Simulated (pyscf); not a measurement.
This saddle point was located with ωB97X-D3(BJ)/def2-SVP in PySCF.

```
V
O 1 1.6177
H 2 1.1846 1 75.42
H 3 1.1754 2 130.60 1 0.03
Cl 1 2.1560 2 117.98 3 179.99
Cl 1 2.1710 2 107.84 3 -73.07
Cl 1 2.1712 2 107.86 3 73.02
```

Surface: singlet, charge 0. Lowest wavenumbers (cm⁻¹): 1676i, 104, 120, 177, 242.

Q: Name the species on either side of this saddle.

A: O=V(Cl)(Cl)–Cl (SMILES [O]=[V]([Cl])([Cl])[Cl]) + H₂ (SMILES [H][H]) ⇌ HO–VH(Cl)(Cl)–Cl (SMILES [OH][VH]([Cl])([Cl])[Cl]), an addition across a multiple bond or ene-type step read from left to right: H–H broken and H–O, H–V formed. At ωB97M-D3(BJ)/def2-TZVP it lies +47.0 kcal/mol from the left side and +26.2 kcal/mol from the right (each side as separated species at their lowest minima found). At the saddle there is also a short H–V contact that neither side keeps. From the product side, [HO–V(Cl)(Cl)–Cl]• + H• lies, by one bond made or cut, 9.2 kcal/mol under this saddle at ωB97M-D3(BJ)/def2-TZVP. The same reactants have a lower exit, to O=VH(Cl)–Cl + HCl (barrier +34.0 kcal/mol at ωB97M-D3(BJ)/def2-TZVP, against +47.0 kcal/mol here). One saddle was located; it need not be the lowest between these sides.
